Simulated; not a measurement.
Input file for the program: R-PBE/def2-TZVPPD on H2O (SMILES O) with ghost functions. Files ending in .json are basis or fitting sets from the Basis Set Exchange.

Input:
```yaml
crystal:
  periodic: [false, false, false]
  atoms:
    - {symbol: O, position_ang: [0.01108668, -0.48708049, -0.14963057]}
    - {symbol: H, position_ang: [-0.72461800, -0.57597182, 0.46702976]}
    - {symbol: H, position_ang: [0.73591533, -0.17960363, 0.40665172]}
basis:
  gaussian:
    orbitals: def2-TZVPPD.json
    ghost_atoms:
      - {symbol: C, position_ang: [-1.69383132, -0.65974800, 3.13185021]}
      - {symbol: C, position_ang: [-0.73194702, 0.25647584, 3.00174626]}
      - {symbol: C, position_ang: [0.68848169, -0.04060745, 3.07234231]}
      - {symbol: C, position_ang: [1.65096097, 0.86446566, 2.88240259]}
      - {symbol: H, position_ang: [-1.45816214, -1.70191412, 3.31383859]}
      - {symbol: H, position_ang: [-2.74093627, -0.39665518, 3.06807779]}
      - {symbol: H, position_ang: [-1.00022610, 1.29310728, 2.81864523]}
      - {symbol: H, position_ang: [0.95650522, -1.07233414, 3.28164306]}
      - {symbol: H, position_ang: [2.69815995, 0.60022856, 2.93952647]}
      - {symbol: H, position_ang: [1.41552120, 1.90109330, 2.67087578]}
hamiltonian:
  xc: {name: PBE}
scf: {lower_state_search: off}
```

Output:

```
WARN dft: RAYON_NUM_THREADS=1 ignored (pool sized by the plan → 1); use --threads N
Functional definition: PBE
these checks for a lower state are left out or cut short: stability, starts, cluster_reference, orbital_swaps, neighbouring_geometries, increment
integrals: 0.24 GiB planned
1238 factors; their error is unknown
mean field: 1.97 GiB planned
mean field evaluation 1: about -2072.8769 eV, gradient 6.0e1 eV
mean field evaluation 2: about -2042.3786 eV, gradient 1.3e2 eV
mean field evaluation 4: about -2078.5049 eV, gradient 1.2e0 eV
mean field evaluation 8: about -2078.5043 eV, gradient 2.3e-1 eV
mean field -2078.50433056 eV, -76.3836252872 hartree, gradient 6.9e-6 eV, S^2 0.000000; 0 other end points of the search recorded, 0 dependent functions left out
reference -2078.50437071 eV, -76.3836267627 hartree; 5, 5 occupied and 319, 319 virtual orbitals, 1238 factors
Total energy: -2078.50437071 eV, -76.3836267627 hartree
Checks for a lower state left out: stability, starts, cluster_reference, orbital_swaps, neighbouring_geometries, increment
```

The run converged.

Cost: very roughly 1.9 core-seconds.
